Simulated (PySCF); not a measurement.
Isomers of C4H6O2. Method: PBE0-D3(BJ)/def2-SVP geometry optimisation, gas phase (PySCF). Energies are electronic, without zero-point or thermal terms, for one conformer each. No frequencies were run at this level. Point groups hold within 0.08 Å.

Question: Rank from lowest to highest electronic energy at this level (kcal/mol).
A. `[O:1]=[C:2]1[CH2:3][CH2:4][CH2:5][O:6]1` with O1–C2–C3–C4 -163°, C2–C3–C4–C5 -29°, C3–C4–C5–O6 31°, C4–C5–O6–C2 -22°
B. `[CH3:1][CH2:2][C:3](=[O:4])[CH:5]=[O:6]` with C1–C2–C3–O4 1°, C2–C3–C5–O6 0°
C. beta-butyrolactone (`[C@H]1(OC(C1)=O)C`)
D. `[CH2:1]=[CH:2][O:3][C:4]([CH3:5])=[O:6]` with C1–C2–O3–C4 -179°, C2–O3–C4–C5 180°
E. `[CH2:1]=[CH:2][CH2:3][C:4](=[O:5])[OH:6]` with C1–C2–C3–C4 -136°, C2–C3–C4–O5 -17°, C3–C4–O6–H 178° (3-butenoic acid)
F. `[CH2:1]=[C:2]([CH3:3])[C:4](=[O:5])[OH:6]` with C1–C2–C4–O5 180°, C2–C4–O6–H 180° (methacrylic acid)
G. `[CH3:1][C:2](=[O:3])[C:4]([CH3:5])=[O:6]` with C1–C2–C4–C5 180°

Answer: A (0.0), F (8.1), C (12.0), E (13.1), G (15.8), D (18.9), B (24.1).

As drawn, the lowest has a C(=O)–O unit, which the highest lacks. Neighbours under 2.5 kcal/mol apart (C[C@H]1CC(=O)O1 and C=CCC(=O)O) can change places with a better method, another conformer or zero-point energy.

```
         SMILES      E (Eh)  E rel (kcal/mol)  dipole (D)  point group     A, B, C (MHz)
      O=C1CCCO1  -305.93559               0.0        4.46           C1  7364, 3615, 2589
   C=C(C)C(=O)O  -305.92266               8.1        1.55           Cs  5393, 3524, 2160
C[C@H]1CC(=O)O1  -305.91654              12.0        4.30           C1  9439, 2714, 2389
     C=CCC(=O)O  -305.91467              13.1        1.59           C1  9097, 2059, 1767
   CC(=O)C(C)=O  -305.91035              15.8        0.00           Ci  5308, 3406, 2129
     C=COC(C)=O  -305.90552              18.9        1.70            –  9461, 2250, 1839
     CCC(=O)C=O  -305.89726              24.1        1.02           Cs  6744, 2504, 1868
```

Time and hardware: 7 timed runs behind this (PBE0-D3(BJ)/def2-SVP geometry optimisation; inputs of 12 atoms) took 30 to 67 s of wall time each (median 38 s), on one thread of Arm Neoverse V1 or Arm Neoverse V2 (where recorded). Some hosts were shared, so the times are rough.
